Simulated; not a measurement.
in.yaml

```yaml
crystal:
  periodic: [false, false, false]
  atoms:
    - {symbol: As, position_ang: [0.000000, 0.000000, 0.000000]}
    - {symbol: H, position_ang: [0.000000, 0.000000, 4.413000]}
basis:
  gaussian: {orbitals: "6-31G*"}
total_charge: 1
correlation: {active_space: {window: {electrons: 5, orbitals: 5}}}
magnetization: {spin_polarized: true, initial_magnetization: 3}
```

```sh
$ dft run in.yaml --threads 1 --pin off --events-out ev --progress --plain --max-ram 2393MiB
```

Task: One thing in this input was set wrong on purpose, beside settings that are merely unusual. What is the gravest fault, and what does the program do?

Result: Active space on unrestricted orbitals. How the run ends: refused.
```
Error: invalid value for `correlation.active_space`: it starts from restricted Hartree–Fock orbitals; set hamiltonian.xc: hf without magnetization.spin_polarized
```

Time and hardware: the run behind this (2 atoms in its input) lasted 0.03 s of wall time on one thread of Intel Xeon 6975P-C. The host was shared, and the program was a development build.
